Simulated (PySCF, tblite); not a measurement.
# Si₃H₈: changes of charge, part 2 of 4

tblite 0.8.0 and PySCF 2.14.0. Atoms count from 0.

## (11) Harmonic vibrations (Si₃H₈+ (doublet)): PBE0-D3(BJ)/ma-def2-SVP

Job settings and geometry (Å):

```
{"job": {"xc": "PBE0", "basis": "ma-def2-SVP", "d3": "d3bj", "grid": 2, "kind": "hessian"}, "charge": 1, "multiplicity": 2}
Si     1.554267     0.868804    -0.001586
Si     0.260059    -1.216337    -0.118307
Si    -1.767847     0.153494     0.073567
H      2.867240     0.176376    -0.186056
H      1.124578     1.717636    -1.138495
H      1.323589     1.438898     1.347233
H      0.489616    -2.092900     1.058955
H      0.371094    -1.901669    -1.431790
H     -1.834622     0.988921    -1.149226
H     -1.671233     0.897580     1.352275
H     -2.691631    -1.022769     0.092236
```

Output:

```text
coarse grid: 9832 points
cycle   1  E = -872.1570139577  dE = -5.875e-02  |g| = 1.771e-01  |ddm| = 1.989e+00
cycle   2  E = -872.1683056088  dE = -1.129e-02  |g| = 1.377e-01  |ddm| = 4.902e-01
cycle   3  E = -872.1834651806  dE = -1.516e-02  |g| = 1.520e-02  |ddm| = 2.339e-01
cycle   4  E = -872.1836723277  dE = -2.071e-04  |g| = 4.497e-03  |ddm| = 3.015e-02
cycle   5  E = -872.1836934825  dE = -2.115e-05  |g| = 1.014e-03  |ddm| = 9.536e-03
cycle   6  E = -872.1836946599  dE = -1.177e-06  |g| = 3.515e-04  |ddm| = 2.588e-03
final grid: 78760 points
cycle   7  E = -872.2902351019  dE = -4.850e-06  |g| = 2.793e-04  |ddm| = 1.072e-02
cycle   8  E = -872.2902351671  dE = -6.517e-08  |g| = 1.595e-04  |ddm| = 1.047e-03
cycle   9  E = -872.2902351899  dE = -2.285e-08  |g| = 5.038e-05  |ddm| = 3.515e-04
cycle  10  E = -872.2902351929  dE = -2.948e-09  |g| = 9.847e-06  |ddm| = 1.162e-04
cycle  11  E = -872.2902351930  dE = -1.803e-10  |g| = 5.309e-06  |ddm| = 2.950e-05
cycle  12  E = -872.2902351931  dE = -4.616e-11  |g| = 1.859e-06  |ddm| = 1.526e-05
converged SCF energy = -872.2902351931

mode    cm-1
  1     -82.6
  2     104.6
  3     110.5
  4     246.3
  5     310.5
  6     320.9
  7     327.0
  8     352.9
  9     490.4
 10     520.8
 11     536.0
 12     567.5
 13     748.9
 14     808.8
 15     877.1
 16     877.7
 17     895.0
 18     906.5
 19     916.2
 20    2205.3
 21    2207.0
 22    2265.6
 23    2289.6
 24    2293.5
 25    2297.7
 26    2313.8
 27    2318.7
ZPE 168.622  H(298)-E 193.015  G(298)-E 85.541 kJ/mol  S 360.47 J/(mol K)
```

Wall time 6.9 min (1 thread of Arm Neoverse N1, shared host); peak memory 1.7 GiB.

Zero-point energy 168.62 kJ/mol (xTB gave 159.49). The log holds an imaginary mode, so this geometry is no minimum and the value is not that of one.

## (12) Geometry optimisation at PBE0-D3(BJ)/ma-def2-SVP

This step treats Si3H8+ (doublet).

Job settings and geometry (Å):

```
{"job": {"xc": "PBE0", "basis": "ma-def2-SVP", "d3": "d3bj", "grid": 1, "kind": "geom"}, "charge": 1, "multiplicity": 2}
Si     1.558322     0.868987    -0.009223
Si     0.259439    -1.213280    -0.118053
Si    -1.771382     0.150723     0.080957
H      2.879355     0.153342    -0.050565
H      1.218279     1.648003    -1.231981
H      1.235057     1.527089     1.286566
H      0.478015    -2.092311     1.059555
H      0.381490    -1.896644    -1.431675
H     -1.787138     1.094053    -1.070895
H     -1.725048     0.780871     1.429625
H     -2.698595    -1.025364    -0.045682
```

Output:

```text
step   0  E = -872.29015025  max force = 0.002196
step   1  E = -872.28976057  max force = 0.005564
step   2  E = -872.29021458  max force = 0.000856
step   3  E = -872.29023336  max force = 0.000222
step   4  E = -872.29024187  max force = 0.000202
optimisation converged
```

It took 39 s on 1 thread of Arm Neoverse N1, shared host; peak memory 0.52 GiB.

The steps of the relaxation: (the energy doesn't fall at every step)

```csv
step,energy from step 0 (eV),largest force component (eV/Å)
0,0.0000,0.1129
1,0.0106,0.2861
2,-0.0018,0.0440
3,-0.0023,0.0114
4,-0.0025,0.0104
```

Distances of close pairs at the start and the end, largest changes first:

```
   bond  before (Å)  after (Å)  change (Å)
 Si0–H3       1.503      1.495      -0.008
Si2–H10       1.503      1.496      -0.007
 Si0–H4       1.489      1.482      -0.007
 Si2–H9       1.489      1.482      -0.007
 Si0–H5       1.489      1.482      -0.007
 Si2–H8       1.489      1.482      -0.006
 Si1–H6       1.486      1.486      +0.000
Si1–Si2       2.454      2.455      +0.000
```

The final coordinates are the input of the step that follows.

```
                         at the end point                value
  point group (found at 0.08 Å tolerance)                   C2
rotational constants (GHz, main isotopes)  6.043, 2.564, 1.931
                                     ⟨S²⟩                0.755
```

## (13) Harmonic vibrations (Si3H8+ (doublet)): PBE0-D3(BJ)/ma-def2-SVP

Job settings and geometry (Å):

```
{"job": {"xc": "PBE0", "basis": "ma-def2-SVP", "d3": "d3bj", "grid": 2, "kind": "hessian"}, "charge": 1, "multiplicity": 2}
Si     1.549636     0.878146    -0.051620
Si     0.265076    -1.214306    -0.130016
Si    -1.765855     0.138900     0.133858
H      2.862824     0.199298    -0.277627
H      1.079280     1.729873    -1.169368
H      1.354447     1.437249     1.307160
H      0.555026    -2.088629     1.035945
H      0.318712    -1.898050    -1.448106
H     -1.868823     0.979822    -1.082668
H     -1.641336     0.876534     1.413386
H     -2.681039    -1.043433     0.167426
```

Output:

```text
coarse grid: 9832 points
cycle   1  E = -872.1569926148  dE = -5.839e-02  |g| = 1.771e-01  |ddm| = 1.989e+00
cycle   2  E = -872.1682978394  dE = -1.131e-02  |g| = 1.377e-01  |ddm| = 4.899e-01
cycle   3  E = -872.1834429511  dE = -1.515e-02  |g| = 1.521e-02  |ddm| = 2.338e-01
cycle   4  E = -872.1836504462  dE = -2.075e-04  |g| = 4.503e-03  |ddm| = 3.015e-02
cycle   5  E = -872.1836716628  dE = -2.122e-05  |g| = 1.012e-03  |ddm| = 9.545e-03
cycle   6  E = -872.1836728389  dE = -1.176e-06  |g| = 3.504e-04  |ddm| = 2.578e-03
final grid: 78760 points
cycle   7  E = -872.2902284826  dE = -4.949e-06  |g| = 2.752e-04  |ddm| = 1.050e-02
cycle   8  E = -872.2902285501  dE = -6.751e-08  |g| = 1.539e-04  |ddm| = 1.035e-03
cycle   9  E = -872.2902285717  dE = -2.158e-08  |g| = 5.167e-05  |ddm| = 3.461e-04
cycle  10  E = -872.2902285748  dE = -3.122e-09  |g| = 9.834e-06  |ddm| = 1.184e-04
cycle  11  E = -872.2902285750  dE = -1.928e-10  |g| = 5.408e-06  |ddm| = 3.101e-05
cycle  12  E = -872.2902285750  dE = -4.138e-11  |g| = 1.823e-06  |ddm| = 1.549e-05
converged SCF energy = -872.2902285750

mode    cm-1
  1     -87.5
  2     100.8
  3     109.7
  4     245.6
  5     310.1
  6     321.3
  7     325.9
  8     353.7
  9     489.5
 10     520.2
 11     535.0
 12     567.3
 13     748.4
 14     808.5
 15     877.2
 16     877.6
 17     894.8
 18     906.1
 19     915.9
 20    2206.8
 21    2208.5
 22    2264.3
 23    2291.0
 24    2294.9
 25    2296.6
 26    2315.3
 27    2320.1
ZPE 168.629  H(298)-E 193.029  G(298)-E 85.530 kJ/mol  S 360.56 J/(mol K)
```

Wall time 7 min (1 thread of Arm Neoverse N1, shared host); peak memory 1.7 GiB.

Zero-point energy 168.63 kJ/mol (xTB gave 159.49). The log holds an imaginary mode, so this geometry is no minimum and the value is not that of one.

## (14) Single point (Si3H8): wB97X-D3(BJ)/ma-def2-TZVP

Geometry: PBE0-D3(BJ)/ma-def2-SVP, that of another charge or spin state.

Settings changed since step 13:

```diff
@@ -1,2 +1,2 @@
-{"job": {"xc": "PBE0", "basis": "ma-def2-SVP", "d3": "d3bj", "grid": 2, "kind": "hessian"}, "charge": 1, "multiplicity": 2}
+{"job": {"kind": "sp", "xc": "wB97X", "basis": "ma-def2-TZVP", "d3": "d3bj", "grid": 2}, "charge": 0, "multiplicity": 1}
 Si     1.549636     0.878146    -0.051620
```

Output:

```text
coarse grid: 9832 points
cycle   1  E = -873.3413543414  dE = -4.915e-01  |g| = 2.142e-01  |ddm| = 2.251e+00
cycle   2  E = -873.3585649970  dE = -1.721e-02  |g| = 8.114e-02  |ddm| = 2.464e-01
cycle   3  E = -873.3602005414  dE = -1.636e-03  |g| = 2.429e-02  |ddm| = 8.292e-02
cycle   4  E = -873.3604570014  dE = -2.565e-04  |g| = 4.167e-03  |ddm| = 3.666e-02
cycle   5  E = -873.3604646482  dE = -7.647e-06  |g| = 1.126e-03  |ddm| = 6.046e-03
final grid: 78760 points
cycle   6  E = -873.3607186220  dE = -1.073e-05  |g| = 1.613e-03  |ddm| = 8.707e-03
cycle   7  E = -873.3607190145  dE = -3.925e-07  |g| = 5.137e-04  |ddm| = 1.847e-03
cycle   8  E = -873.3607190649  dE = -5.031e-08  |g| = 1.182e-04  |ddm| = 4.898e-04
cycle   9  E = -873.3607190767  dE = -1.188e-08  |g| = 3.763e-05  |ddm| = 3.322e-04
cycle  10  E = -873.3607190779  dE = -1.208e-09  |g| = 1.086e-05  |ddm| = 1.097e-04
converged SCF energy = -873.3607190779
```

Run time: 9.9 s. Hardware: 1 thread of Arm Neoverse N1, shared host; peak memory 0.63 GiB.

## (15) Single point (Si₃H₈+ (doublet)): wB97X-D3(BJ)/ma-def2-TZVP

Geometry: PBE0-D3(BJ)/ma-def2-SVP.

Settings changed since step 14:

```diff
@@ -1,2 +1,2 @@
-{"job": {"kind": "sp", "xc": "wB97X", "basis": "ma-def2-TZVP", "d3": "d3bj", "grid": 2}, "charge": 0, "multiplicity": 1}
+{"job": {"kind": "sp", "xc": "wB97X", "basis": "ma-def2-TZVP", "d3": "d3bj", "grid": 2}, "charge": 1, "multiplicity": 2}
 Si     1.549636     0.878146    -0.051620
```

Output:

```text
final grid: 78760 points
cycle   1  E = -873.0475266193  dE = -2.830e-02  |g| = 9.320e-02  |ddm| = 3.352e-01
cycle   2  E = -873.0517058653  dE = -4.179e-03  |g| = 4.824e-02  |ddm| = 1.298e-01
cycle   3  E = -873.0527439698  dE = -1.038e-03  |g| = 4.825e-03  |ddm| = 3.646e-02
cycle   4  E = -873.0527835911  dE = -3.962e-05  |g| = 1.848e-03  |ddm| = 8.328e-03
cycle   5  E = -873.0527913737  dE = -7.783e-06  |g| = 4.075e-04  |ddm| = 4.167e-03
cycle   6  E = -873.0527918002  dE = -4.266e-07  |g| = 1.515e-04  |ddm| = 8.071e-04
cycle   7  E = -873.0527918720  dE = -7.174e-08  |g| = 5.438e-05  |ddm| = 3.454e-04
cycle   8  E = -873.0527918830  dE = -1.105e-08  |g| = 1.848e-05  |ddm| = 1.419e-04
cycle   9  E = -873.0527918840  dE = -1.006e-09  |g| = 6.389e-06  |ddm| = 4.668e-05
converged SCF energy = -873.0527918840
```

It took 24 s on 1 thread of Arm Neoverse N1, shared host; peak memory 0.71 GiB.

## (16) Single point (Si3H8): wB97X-D3(BJ)/ma-def2-TZVP in N,N-dimethylformamide

Geometry: PBE0-D3(BJ)/ma-def2-SVP.

Job settings and geometry (Å):

```
{"job": {"kind": "sp", "xc": "wB97X", "basis": "ma-def2-TZVP", "d3": "d3bj", "grid": 2, "solvent": "N,N-dimethylformamide"}, "charge": 0, "multiplicity": 1}
Si     1.804451     0.731277    -0.032927
Si     0.195829    -0.973817    -0.068474
Si    -1.943970    -0.024351     0.070497
H      3.185254     0.184450    -0.205715
H      1.528476     1.703937    -1.134836
H      1.731354     1.457556     1.272245
H      0.417772    -1.903047     1.084703
H      0.317022    -1.759420    -1.337684
H     -2.164183     0.878327    -1.101196
H     -2.053263     0.785369     1.322985
H     -3.008851    -1.073740     0.079245
```

Output:

```text
final grid: 78760 points
cycle   1  E = -873.3942395953  dE = -2.659e-05  |g| = 2.452e-03  |ddm| = 1.651e-02
cycle   2  E = -873.3942419774  dE = -2.382e-06  |g| = 9.354e-04  |ddm| = 6.710e-03
cycle   3  E = -873.3942422984  dE = -3.211e-07  |g| = 2.744e-04  |ddm| = 1.344e-03
cycle   4  E = -873.3942423524  dE = -5.395e-08  |g| = 7.311e-05  |ddm| = 9.417e-04
cycle   5  E = -873.3942423572  dE = -4.849e-09  |g| = 1.530e-05  |ddm| = 2.764e-04
converged SCF energy = -873.3942423572
```

Wall time 8.1 s (1 thread of Arm Neoverse N1, shared host); peak memory 0.7 GiB.

## (17) Single point (Si3H8+ (doublet)): wB97X-D3(BJ)/ma-def2-TZVP in N,N-dimethylformamide

Geometry: PBE0-D3(BJ)/ma-def2-SVP.

Job settings and geometry (Å):

```
{"job": {"kind": "sp", "xc": "wB97X", "basis": "ma-def2-TZVP", "d3": "d3bj", "grid": 2, "solvent": "N,N-dimethylformamide"}, "charge": 1, "multiplicity": 2}
Si     1.549636     0.878146    -0.051620
Si     0.265076    -1.214306    -0.130016
Si    -1.765855     0.138900     0.133858
H      2.862824     0.199298    -0.277627
H      1.079280     1.729873    -1.169368
H      1.354447     1.437249     1.307160
H      0.555026    -2.088629     1.035945
H      0.318712    -1.898050    -1.448106
H     -1.868823     0.979822    -1.082668
H     -1.641336     0.876534     1.413386
H     -2.681039    -1.043433     0.167426
```

Output:

```text
final grid: 78760 points
cycle   1  E = -873.1320423319  dE = -2.971e-04  |g| = 5.411e-03  |ddm| = 4.441e-02
cycle   2  E = -873.1320653196  dE = -2.299e-05  |g| = 1.881e-03  |ddm| = 1.413e-02
cycle   3  E = -873.1320681779  dE = -2.858e-06  |g| = 5.859e-04  |ddm| = 2.662e-03
cycle   4  E = -873.1320687110  dE = -5.331e-07  |g| = 1.885e-04  |ddm| = 1.740e-03
cycle   5  E = -873.1320687971  dE = -8.615e-08  |g| = 7.589e-05  |ddm| = 5.069e-04
cycle   6  E = -873.1320688193  dE = -2.218e-08  |g| = 1.711e-05  |ddm| = 2.934e-04
cycle   7  E = -873.1320688204  dE = -1.072e-09  |g| = 6.149e-06  |ddm| = 5.444e-05
converged SCF energy = -873.1320688204
```

Wall time 15 s (1 thread of Arm Neoverse N1, shared host); peak memory 0.7 GiB.

## (18) Single point (Si₃H₈): wB97X-D3(BJ)/ma-def2-TZVP in acetonitrile

Geometry: PBE0-D3(BJ)/ma-def2-SVP.

Job settings and geometry (Å):

```
{"job": {"kind": "sp", "xc": "wB97X", "basis": "ma-def2-TZVP", "d3": "d3bj", "grid": 2, "solvent": "acetonitrile"}, "charge": 0, "multiplicity": 1}
Si     1.804451     0.731277    -0.032927
Si     0.195829    -0.973817    -0.068474
Si    -1.943970    -0.024351     0.070497
H      3.185254     0.184450    -0.205715
H      1.528476     1.703937    -1.134836
H      1.731354     1.457556     1.272245
H      0.417772    -1.903047     1.084703
H      0.317022    -1.759420    -1.337684
H     -2.164183     0.878327    -1.101196
H     -2.053263     0.785369     1.322985
H     -3.008851    -1.073740     0.079245
```

Output:

```text
final grid: 78760 points
cycle   1  E = -873.3942385450  dE = -2.648e-05  |g| = 2.447e-03  |ddm| = 1.647e-02
cycle   2  E = -873.3942409163  dE = -2.371e-06  |g| = 9.339e-04  |ddm| = 6.693e-03
cycle   3  E = -873.3942412360  dE = -3.197e-07  |g| = 2.736e-04  |ddm| = 1.341e-03
cycle   4  E = -873.3942412897  dE = -5.363e-08  |g| = 7.293e-05  |ddm| = 9.385e-04
cycle   5  E = -873.3942412945  dE = -4.824e-09  |g| = 1.526e-05  |ddm| = 2.756e-04
converged SCF energy = -873.3942412945
```

Wall time 8.1 s (1 thread of Arm Neoverse N1, shared host); peak memory 0.7 GiB.

## (19) Single point (Si₃H₈+ (doublet)): wB97X-D3(BJ)/ma-def2-TZVP in acetonitrile

Geometry: PBE0-D3(BJ)/ma-def2-SVP.

Job settings and geometry (Å):

```
{"job": {"kind": "sp", "xc": "wB97X", "basis": "ma-def2-TZVP", "d3": "d3bj", "grid": 2, "solvent": "acetonitrile"}, "charge": 1, "multiplicity": 2}
Si     1.549636     0.878146    -0.051620
Si     0.265076    -1.214306    -0.130016
Si    -1.765855     0.138900     0.133858
H      2.862824     0.199298    -0.277627
H      1.079280     1.729873    -1.169368
H      1.354447     1.437249     1.307160
H      0.555026    -2.088629     1.035945
H      0.318712    -1.898050    -1.448106
H     -1.868823     0.979822    -1.082668
H     -1.641336     0.876534     1.413386
H     -2.681039    -1.043433     0.167426
```

Output:

```text
final grid: 78760 points
cycle   1  E = -873.1319496037  dE = -2.962e-04  |g| = 5.403e-03  |ddm| = 4.435e-02
cycle   2  E = -873.1319725132  dE = -2.291e-05  |g| = 1.879e-03  |ddm| = 1.410e-02
cycle   3  E = -873.1319753624  dE = -2.849e-06  |g| = 5.846e-04  |ddm| = 2.657e-03
cycle   4  E = -873.1319758931  dE = -5.307e-07  |g| = 1.881e-04  |ddm| = 1.736e-03
cycle   5  E = -873.1319759789  dE = -8.576e-08  |g| = 7.573e-05  |ddm| = 5.057e-04
cycle   6  E = -873.1319760010  dE = -2.208e-08  |g| = 1.707e-05  |ddm| = 2.927e-04
cycle   7  E = -873.1319760020  dE = -1.065e-09  |g| = 6.135e-06  |ddm| = 5.432e-05
converged SCF energy = -873.1319760020
```

Run time: 15 s. Hardware: 1 thread of Arm Neoverse N1, shared host; peak memory 0.7 GiB.

## (20) Single point (Si3H8− (doublet)): wB97X-D3(BJ)/ma-def2-TZVP

Geometry: PBE0-D3(BJ)/ma-def2-SVP, that of another charge or spin state.

Job settings and geometry (Å):

```
{"job": {"kind": "sp", "xc": "wB97X", "basis": "ma-def2-TZVP", "d3": "d3bj", "grid": 2}, "charge": -1, "multiplicity": 2}
Si     1.804451     0.731277    -0.032927
Si     0.195829    -0.973817    -0.068474
Si    -1.943970    -0.024351     0.070497
H      3.185254     0.184450    -0.205715
H      1.528476     1.703937    -1.134836
H      1.731354     1.457556     1.272245
H      0.417772    -1.903047     1.084703
H      0.317022    -1.759420    -1.337684
H     -2.164183     0.878327    -1.101196
H     -2.053263     0.785369     1.322985
H     -3.008851    -1.073740     0.079245
```

Output:

```text
final grid: 78760 points
cycle   1  E = -873.3610444330  dE = -7.224e-04  |g| = 8.607e-03  |ddm| = 3.306e+00
cycle   2  E = -873.3611402637  dE = -9.583e-05  |g| = 4.148e-03  |ddm| = 1.421e+00
cycle   3  E = -873.3611653937  dE = -2.513e-05  |g| = 1.362e-03  |ddm| = 5.508e-01
cycle   4  E = -873.3611843749  dE = -1.898e-05  |g| = 8.451e-04  |ddm| = 6.280e-01
cycle   5  E = -873.3611955342  dE = -1.116e-05  |g| = 5.067e-04  |ddm| = 4.536e-01
cycle   6  E = -873.3612015598  dE = -6.026e-06  |g| = 3.502e-04  |ddm| = 3.528e-01
cycle   7  E = -873.3612040704  dE = -2.511e-06  |g| = 3.451e-04  |ddm| = 2.296e-01
cycle   8  E = -873.3612039574  dE =  1.130e-07  |g| = 3.439e-04  |ddm| = 1.155e-02
cycle   9  E = -873.3611987100  dE =  5.247e-06  |g| = 2.326e-04  |ddm| = 7.658e-01
cycle  10  E = -873.3611969838  dE =  1.726e-06  |g| = 1.368e-04  |ddm| = 6.739e-01
cycle  11  E = -873.3611971626  dE = -1.788e-07  |g| = 7.492e-05  |ddm| = 1.864e-01
cycle  12  E = -873.3611972631  dE = -1.006e-07  |g| = 3.315e-05  |ddm| = 1.120e-01
cycle  13  E = -873.3611972813  dE = -1.811e-08  |g| = 1.718e-05  |ddm| = 4.091e-02
cycle  14  E = -873.3611972877  dE = -6.431e-09  |g| = 1.172e-05  |ddm| = 1.621e-02
converged SCF energy = -873.3611972877
```

Run time: 25 s. Hardware: 1 thread of Arm Neoverse N1, shared host; peak memory 0.7 GiB.

## (21) Optimising the geometry with GFN2-xTB

This step treats Si3H8− (doublet).

Job settings and geometry (Å):

```
{"job": {"kind": "relax", "xc": "GFN2-xTB", "basis": "xTB"}, "charge": -1, "multiplicity": 2}
Si     1.820700     0.725200    -0.038200
Si     0.185100    -0.965200    -0.091500
Si    -1.926500    -0.032000     0.073700
H      3.182800     0.199100    -0.226300
H      1.525300     1.700100    -1.123500
H      1.720400     1.455800     1.263500
H      0.418200    -1.897200     1.073700
H      0.328500    -1.750400    -1.332700
H     -2.155200     0.871500    -1.102400
H     -2.062600     0.782700     1.328300
H     -3.015800    -1.077700     0.072400
```

Output:

```text
step      E/eV     max force
  0    -254.12551    1.992
  1    -254.27342    1.506
  2    -254.35511    2.197
  3    -254.47201    0.507
  4    -254.49501    0.485
  5    -254.65512    0.702
  6    -254.67932    0.573
  7    -254.71386    0.317
  8    -254.72405    0.383
  9    -254.74049    0.300
 10    -254.74947    0.284
 11    -254.75853    0.216
 12    -254.76769    0.357
 13    -254.78036    0.448
 14    -254.79488    0.421
 15    -254.80842    0.465
 16    -254.82290    0.435
 17    -254.84783    0.729
 18    -254.85660    1.994
 19    -254.91965    1.091
 20    -254.96057    0.869
 21    -255.04252    0.942
 22    -255.07746    0.495
 23    -255.10191    0.405
 24    -255.13089    0.225
 25    -255.13614    0.140
 26    -255.13841    0.132
 27    -255.14015    0.129
 28    -255.14292    0.144
 29    -255.14636    0.220
 30    -255.15028    0.262
 31    -255.15387    0.233
 32    -255.15684    0.135
 33    -255.15902    0.172
 34    -255.16170    0.216
 35    -255.16663    0.285
 36    -255.17416    0.365
 37    -255.18213    0.321
 38    -255.18795    0.180
 39    -255.19075    0.111
 40    -255.19194    0.096
 41    -255.19363    0.109
 42    -255.19571    0.144
 43    -255.19767    0.145
 44    -255.19897    0.097
 45    -255.19971    0.057
 46    -255.20016    0.049
 47    -255.20061    0.057
 48    -255.20123    0.082
 49    -255.20216    0.101
 50    -255.20339    0.118
 51    -255.20458    0.097
 52    -255.20545    0.073
 53    -255.20600    0.057
 54    -255.20639    0.052
 55    -255.20673    0.057
 56    -255.20705    0.056
 57    -255.20743    0.073
 58    -255.20788    0.072
 59    -255.20829    0.050
 60    -255.20852    0.034
 61    -255.20861    0.024
 62    -255.20868    0.028
 63    -255.20878    0.035
 64    -255.20891    0.041
 65    -255.20907    0.049
 66    -255.20921    0.039
 67    -255.20932    0.024
 68    -255.20941    0.027
 69    -255.20950    0.028
 70    -255.20962    0.037
 71    -255.20975    0.032
 72    -255.20985    0.017
 73    -255.20989    0.010
 74    -255.20990    0.010
```

Relaxation path: (not every step is listed)

```
step  energy from step 0 (eV)  largest force (eV/Å)
   0                   0.0000                1.9922
   1                  -0.1479                1.5056
   2                  -0.2296                2.1967
   3                  -0.3465                0.5071
   4                  -0.3695                0.4851
   5                  -0.5296                0.7023
   6                  -0.5538                0.5731
   7                  -0.5884                0.3174
   8                  -0.5985                0.3833
  14                  -0.6694                0.4213
  20                  -0.8351                0.8689
  26                  -1.0129                0.1318
  32                  -1.0313                0.1346
  38                  -1.0624                0.1801
  44                  -1.0735                0.0967
  50                  -1.0779                0.1176
  56                  -1.0815                0.0557
  62                  -1.0832                0.0282
  68                  -1.0839                0.0266
  69                  -1.0840                0.0280
  70                  -1.0841                0.0367
  71                  -1.0842                0.0322
  72                  -1.0843                0.0175
  73                  -1.0844                0.0105
  74                  -1.0844                0.0097
```

Close pairs (by a distance rule), those that changed most:

```csv
bond,before (Å),after (Å),change (Å)
Si1–H7,1.476,1.517,+0.041
Si0–H3,1.472,1.511,+0.039
Si0–Si1,2.353,2.332,-0.021
Si1–Si2,2.315,2.333,+0.018
Si2–H9,1.502,1.493,-0.009
Si2–H8,1.501,1.492,-0.008
Si1–H6,1.510,1.517,+0.007
Si0–H4,1.488,1.493,+0.004
```

The final coordinates are the input of the step that follows.

[end of part 2 of 4]
